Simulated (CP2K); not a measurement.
# BLYP-D3(BJ)/DZVP-MOLOPT-SR-GTH (core potential) run of BH2Cl (SMILES BCl)

What is the vertical singlet–triplet gap of BH2Cl at BLYP-D3(BJ)/DZVP-MOLOPT-SR-GTH (core potential)? 

Program for the calculation: CP2K 2026.2.

2 further runs of the same task are left out: 2 set aside as unsound or not needed.

**1. Starting point**

BH2Cl has 4 atoms, charge 0, and is taken as a singlet. As SMILES, `BCl`. The shape is that of a PBE0-D4/def2-TZVP optimisation.

Bond lengths: B1–Cl2 1.733 Å, B1–H3 1.190 Å, B1–H4 1.190 Å. Angles: Cl2–B1–H3 118.1°, Cl2–B1–H4 118.1°, H3–B1–H4 123.7°.

**2. A single-point energy at BLYP-D3(BJ)/DZVP-MOLOPT-SR-GTH (core potential)**

File gas.inp:

```
&FORCE_EVAL
  METHOD Quickstep
  &DFT
    BASIS_SET_FILE_NAME BASIS_MOLOPT
    POTENTIAL_FILE_NAME GTH_POTENTIALS
    CHARGE 0
    MULTIPLICITY 1
    &QS
      METHOD GPW
      EPS_DEFAULT 1.0E-10
    &END QS
    &MGRID
      CUTOFF 400
      REL_CUTOFF 50
      NGRIDS 4
    &END MGRID
    &POISSON
      PERIODIC NONE
      POISSON_SOLVER MULTIPOLE
    &END POISSON
    &SCF
      SCF_GUESS ATOMIC
      EPS_SCF 1.0E-06
      MAX_SCF 30
      &OT ON
        MINIMIZER CG
        PRECONDITIONER FULL_ALL
      &END OT
      &OUTER_SCF
        EPS_SCF 1.0E-06
        MAX_SCF 5
      &END OUTER_SCF
    &END SCF
    &XC
      &XC_FUNCTIONAL BLYP
      &END XC_FUNCTIONAL
      &VDW_POTENTIAL
        POTENTIAL_TYPE PAIR_POTENTIAL
        &PAIR_POTENTIAL
          TYPE DFTD3(BJ)
          PARAMETER_FILE_NAME dftd3.dat
          REFERENCE_FUNCTIONAL BLYP
          R_CUTOFF 15
        &END PAIR_POTENTIAL
      &END VDW_POTENTIAL
    &END XC
    &PRINT
      &MOMENTS
        PERIODIC F
        REFERENCE COM
        MAX_MOMENT 1
      &END MOMENTS
      &MO_CUBES
        NLUMO 1
        NHOMO -1
        WRITE_CUBE F
      &END MO_CUBES
      &HIRSHFELD OFF
      &END HIRSHFELD
    &END PRINT
  &END DFT
  &SUBSYS
    &CELL
      ABC [angstrom] 9.5 8.4 8.6
      PERIODIC NONE
    &END CELL
    &COORD
      SCALED T
      B    0.47409474   0.48393452   0.50202326
      Cl   0.63006316   0.43429167   0.59463953
      H    0.36993684   0.41474405   0.53873256
      H    0.47726316   0.58525595   0.40536047
    &END COORD
    &KIND B
      BASIS_SET DZVP-MOLOPT-SR-GTH-q3
      POTENTIAL GTH-BLYP-q3
    &END KIND
    &KIND Cl
      BASIS_SET DZVP-MOLOPT-SR-GTH-q7
      POTENTIAL GTH-BLYP-q7
    &END KIND
    &KIND H
      BASIS_SET DZVP-MOLOPT-SR-GTH-q1
      POTENTIAL GTH-BLYP-q1
    &END KIND
  &END SUBSYS
&END FORCE_EVAL

&GLOBAL
  PROJECT gas
  RUN_TYPE ENERGY
  PRINT_LEVEL MEDIUM
&END GLOBAL
```

The run is started by

```
OMP_NUM_THREADS=1 cp2k.psmp -i gas.inp -o gas.out
```

The program printed:

```text
CP2K| version string:                                       CP2K version 2026.2
 CP2K| Input file name                                                   gas.inp

 GLOBAL| Basis set file name                                        BASIS_MOLOPT
 GLOBAL| Potential file name                                      GTH_POTENTIALS
 GLOBAL| Coordinate file name                                      __STD_INPUT__
 GLOBAL| Method name                                                        CP2K
 GLOBAL| Project name                                                        gas
 GLOBAL| Run type                                                         ENERGY
 GLOBAL| FFT library                                                       FFTW3
 GLOBAL| Diagonalization library                                       ScaLAPACK
 GLOBAL| Global print level                                               MEDIUM
 GLOBAL| Total number of message passing processes                             1
 GLOBAL| Number of threads for this process                                    1
 GLOBAL| CPU model name                                                  UNKNOWN

 CELL| Volume [angstrom^3]:                                           686.280000
 CELL| Vector a [angstrom]:       9.500     0.000     0.000   |a| =     9.500000
 CELL| Vector b [angstrom]:       0.000     8.400     0.000   |b| =     8.400000
 CELL| Vector c [angstrom]:       0.000     0.000     8.600   |c| =     8.600000
 CELL| Angle (b,c), alpha [degree]:                                    90.000000
 CELL| Angle (a,c), beta  [degree]:                                    90.000000
 CELL| Angle (a,b), gamma [degree]:                                    90.000000
 CELL| Numerically orthorhombic:                                             YES
 CELL| Periodicity                                                          NONE

 GENERATE|  Preliminary Number of Bonds generated:                             0
 GENERATE|  Achieved consistency in connectivity generation.

 PW_GRID| Information for grid number                                          1
 PW_GRID| Cutoff [a.u.]                                                     35.3
 PW_GRID| spherical cutoff:                                                   NO
 PW_GRID|   Bounds   1              0      49                Points:          50
 PW_GRID|   Bounds   2              0      49                Points:          50
 PW_GRID|   Bounds   3              0      49                Points:          50
 PW_GRID| Volume element (a.u.^3)  0.3705E-01     Volume (a.u.^3)      4631.2471
 PW_GRID| Grid span                                                    HALFSPACE

 DFT| Spin restricted Kohn-Sham (RKS) calculation                            RKS
 DFT| Multiplicity                                                             1
 DFT| Number of spin states                                                    1
 DFT| Charge                                                                   0
 DFT| Self-interaction correction (SIC)                                       NO
 DFT| Cutoffs: density                                              1.000000E-10
 DFT|          gradient                                             1.000000E-10
 DFT|          tau                                                  1.000000E-10
 DFT|          cutoff_smoothing_range                               0.000000E+00
 DFT| XC density smoothing                                                  NONE
 DFT| XC derivatives                                                          PW

 FUNCTIONAL| BECKE88:
 FUNCTIONAL| LYP:

 vdW POTENTIAL|                                                   Pair Potential
 vdW POTENTIAL|          DFT-D3 (Version 3.1)
 vdW POTENTIAL|          Potential Form: S. Grimme et al, JCP 132: 154104 (2010)
 vdW POTENTIAL|          BJ Damping: S. Grimme et al, JCC 32: 1456 (2011)
 vdW POTENTIAL|          Cutoff Radius [Bohr]:                             28.35
 vdW POTENTIAL|          s6 Scaling Factor:                               1.0000
 vdW POTENTIAL|          a1 Damping Factor:                               0.4298
 vdW POTENTIAL|          s8 Scaling Factor:                               2.6996
 vdW POTENTIAL|          a2 Damping Factor:                               4.2359
 vdW POTENTIAL|          Cutoff for CN calculation:                   0.1000E-05

 QS| Method:                                                                 GPW
 QS| Density plane wave grid type                        NON-SPHERICAL FULLSPACE
 QS| Number of grid levels:                                                    4
 QS| Density cutoff [a.u.]:                                                200.0
 QS| Multi grid cutoff [a.u.]: 1) grid level                               200.0
 QS|                           2) grid level                                66.7
 QS|                           3) grid level                                22.2
 QS|                           4) grid level                                 7.4
 QS| Grid level progression factor:                                          3.0
 QS| Relative density cutoff [a.u.]:                                        25.0
 QS| Interaction thresholds: eps_pgf_orb:                                1.0E-05
 QS|                         eps_filter_matrix:                          0.0E+00
 QS|                         eps_core_charge:                            1.0E-12
 QS|                         eps_rho_gspace:                             1.0E-10
 QS|                         eps_rho_rspace:                             1.0E-10
 QS|                         eps_gvg_rspace:                             1.0E-05
[... 150 lines left out ...]
  Step     Update method      Time    Convergence         Total energy    Change
[... 1 line left out ...]
  Decoupling Energy:                                               0.0001897748
[... 1 line left out ...]
  Decoupling Energy:                                               0.0038742464
[... 1 line left out ...]
  Decoupling Energy:                                               0.0020672622
[... 1 line left out ...]
  Decoupling Energy:                                               0.0001954122
[... 1 line left out ...]
  Decoupling Energy:                                               0.0007977578
[... 1 line left out ...]
  Decoupling Energy:                                               0.0001019792
[... 1 line left out ...]
  Decoupling Energy:                                               0.0000337116
[... 1 line left out ...]
  Decoupling Energy:                                               0.0004089675
[... 1 line left out ...]
  Decoupling Energy:                                               0.0012256611
[... 1 line left out ...]
  Decoupling Energy:                                               0.0000275273
[... 1 line left out ...]
  Decoupling Energy:                                               0.0006239900
[... 1 line left out ...]
  Decoupling Energy:                                               0.0002040932
[... 1 line left out ...]
  Decoupling Energy:                                               0.0001730843
[... 1 line left out ...]
  Decoupling Energy:                                               0.0000088736
[... 1 line left out ...]
  Decoupling Energy:                                               0.0000026232
[... 1 line left out ...]
  Decoupling Energy:                                               0.0000181203
[... 1 line left out ...]
  Decoupling Energy:                                               0.0000217102
[... 1 line left out ...]
  Decoupling Energy:                                               0.0000054097
[... 1 line left out ...]
  Decoupling Energy:                                               0.0000054795
[... 1 line left out ...]
  Decoupling Energy:                                               0.0000070061
[... 1 line left out ...]
  Decoupling Energy:                                               0.0000071607
[... 1 line left out ...]
  Decoupling Energy:                                               0.0000085866
[... 1 line left out ...]
  Decoupling Energy:                                               0.0000093141
[... 1 line left out ...]
  Decoupling Energy:                                               0.0000098411
[... 1 line left out ...]
  Decoupling Energy:                                               0.0000096419
[... 1 line left out ...]
  Decoupling Energy:                                               0.0000094081
[... 1 line left out ...]
  Decoupling Energy:                                               0.0000093622
[... 1 line left out ...]
  Decoupling Energy:                                               0.0000101908
[... 1 line left out ...]
  Decoupling Energy:                                               0.0000099929
[... 1 line left out ...]
  Decoupling Energy:                                               0.0000090186
[... 1 line left out ...]
  Decoupling Energy:                                               0.0000089661
[... 1 line left out ...]
  Decoupling Energy:                                               0.0000089243
[... 1 line left out ...]
  Decoupling Energy:                                               0.0000089129
[... 1 line left out ...]
  Decoupling Energy:                                               0.0000091372
[... 1 line left out ...]
  Decoupling Energy:                                               0.0000090895
[... 1 line left out ...]
  Decoupling Energy:                                               0.0000092303
[... 1 line left out ...]
  Decoupling Energy:                                               0.0000092042
[... 1 line left out ...]
  Decoupling Energy:                                               0.0000091238
[... 1 line left out ...]
  Decoupling Energy:                                               0.0000091112
[... 1 line left out ...]
  Decoupling Energy:                                               0.0000091137
[... 1 line left out ...]
  Decoupling Energy:                                               0.0000091137
[... 1 line left out ...]
  Decoupling Energy:                                               0.0000091170
     - OT LS       0.13E+00    0.3                      -18.9407703514
  Decoupling Energy:                                               0.0000091182
    22 OT CG       0.13E+00    0.5     0.00001543       -18.9407703523 -1.24E-08
  Decoupling Energy:                                               0.0000091276
     - OT LS       0.80E-01    0.3                      -18.9407703536
  Decoupling Energy:                                               0.0000091240
    23 OT CG       0.80E-01    0.5     0.00001107       -18.9407703544 -2.07E-09
  Decoupling Energy:                                               0.0000091212
     - OT LS       0.11E+00    0.3                      -18.9407703558
  Decoupling Energy:                                               0.0000091202
    24 OT CG       0.11E+00    0.5     0.00000528       -18.9407703559 -1.45E-09
  Decoupling Energy:                                               0.0000091226
     - OT LS       0.99E-01    0.3                      -18.9407703562
  Decoupling Energy:                                               0.0000091224
    25 OT CG       0.99E-01    0.5     0.00000315       -18.9407703562 -2.99E-10
  Decoupling Energy:                                               0.0000091210
     - OT LS       0.10E+00    0.3                      -18.9407703563
  Decoupling Energy:                                               0.0000091209
    26 OT CG       0.10E+00    0.5     0.00000180       -18.9407703563 -1.11E-10
  Decoupling Energy:                                               0.0000091222
     - OT LS       0.95E-01    0.3                      -18.9407703563
  Decoupling Energy:                                               0.0000091221
    27 OT CG       0.95E-01    0.5     0.00000105       -18.9407703563 -3.31E-11
  Decoupling Energy:                                               0.0000091221
     - OT LS       0.85E-01    0.3                      -18.9407703563
  Decoupling Energy:                                               0.0000091221
    28 OT CG       0.85E-01    0.5     0.00000070       -18.9407703563 -1.03E-11

  *** SCF run converged in    28 steps ***

  Electronic density on regular grids:        -12.0000000000        0.0000000000
  Core density on regular grids:               11.9999999986       -0.0000000014
  Total charge density on r-space grids:       -0.0000000014
  Total charge density g-space grids:          -0.0000000014

  Overlap energy of the core charge distribution:               0.00000448215143
  Self energy of the core charge distribution:                -42.52156290960440
  Core Hamiltonian energy:                                     10.73920314633215
  Hartree energy:                                              17.45634240917285
  Exchange-correlation energy:                                 -4.61103746677972
  Dispersion energy:                                           -0.00372001758968

  Total energy:                                               -18.94077035631736

  outer SCF iter =    1 RMS gradient =   0.70E-06 energy =        -18.9407703563
  outer SCF loop converged in   1 iterations or   55 steps

 !-----------------------------------------------------------------------------!
                     Mulliken Population Analysis

 #  Atom  Element  Kind  Atomic population                           Net charge
       1     B        1          3.044635                             -0.044635
       2     Cl       2          7.082662                             -0.082662
       3     H        3          0.936442                              0.063558
       4     H        3          0.936261                              0.063739
 # Total charge                             12.000000                  0.000000

 !-----------------------------------------------------------------------------!

 ELECTRIC/MAGNETIC MOMENTS
  Reference Point [Bohr]             10.52939563      7.11382160      9.24364002
  Charges
    Electronic=    -12.00000000    Core=    12.00000000    Total=     0.00000000
  Dipoles are based on the traditional operator.
  Dipole moment [Debye]
    X= -0.3849920E+00 Y=  0.1119787E+00 Z= -0.2118644E+00  Total=      0.4534805

  Eigenvalues of the occupied subspace spin            1
 ---------------------------------------------
      -0.77098512     -0.46024771     -0.35466938     -0.35181897
      -0.31149055     -0.25666530
 Fermi Energy [eV] :   -6.984218

  Using OT eigensolver for additional unoccupied orbitals spin            1
  Lowest Eigenvalues of the unoccupied subspace spin            1
 -----------------------------------------------------
 OT| Eigensolver reached convergence in 121 iterations
      -0.08901116

 HOMO - LUMO gap [eV] :    4.562101

 ENERGY| Total FORCE_EVAL ( QS ) energy [hartree]            -18.940770356317362

 MEMORY| Estimated peak process memory [MiB]                                 650

 -------------------------------------------------------------------------------
 ----                             MULTIGRID INFO                            ----
 -------------------------------------------------------------------------------
 count for grid        1:           5618          cutoff [a.u.]          200.00
 count for grid        2:           4059          cutoff [a.u.]           66.67
 count for grid        3:           2188          cutoff [a.u.]           22.22
 count for grid        4:            649          cutoff [a.u.]            7.41
 total gridlevel count  :          12514

 -------------------------------------------------------------------------------
 -                                                                             -
 -                                T I M I N G                                  -
 -                                                                             -
 -------------------------------------------------------------------------------
 SUBROUTINE                       CALLS  ASD         SELF TIME        TOTAL TIME
                                MAXIMUM       AVERAGE  MAXIMUM  AVERAGE  MAXIMUM
 CP2K                                 1  1.0    0.085    0.085   23.491   23.491
 qs_energies                          1  2.0    0.000    0.000   23.115   23.115
 scf_env_do_scf                       1  3.0    0.000    0.000   22.574   22.574
 scf_env_do_scf_inner_loop           55  4.0    0.003    0.003   22.085   22.085
 qs_ks_update_qs_env                 56  5.0    0.000    0.000   17.807   17.807
 rebuild_ks_matrix                   55  6.0    0.000    0.000   17.805   17.805
 qs_ks_build_kohn_sham_matrix        55  7.0    0.005    0.005   17.805   17.805
 qs_vxc_create                       55  8.0    0.001    0.001   13.727   13.727
 fft_wrap_pw1pw2                    698 10.1    0.010    0.010   13.600   13.600
 fft_wrap_pw1pw2_200                446 11.7    0.091    0.091   13.102   13.102
 xc_rho_set_and_dset_create          55 10.0    1.047    1.047    9.127    9.127
 xc_vxc_pw_create                    28  9.0    0.186    0.186    9.099    9.099
 fft3d_s                            699 12.1    8.543    8.543    8.552    8.552
 xc_pw_derive                       249 11.0    0.002    0.002    8.133    8.133
 qs_rho_update_rho_low               56  5.0    0.000    0.000    4.664    4.664
 -------------------------------------------------------------------------------

 -------------------------------------------------------------------------------
```

Wall time 24 s (1 thread of Arm Neoverse V2, shared host); peak memory 0.63 GiB.

(Continued in part 2 of 2.)
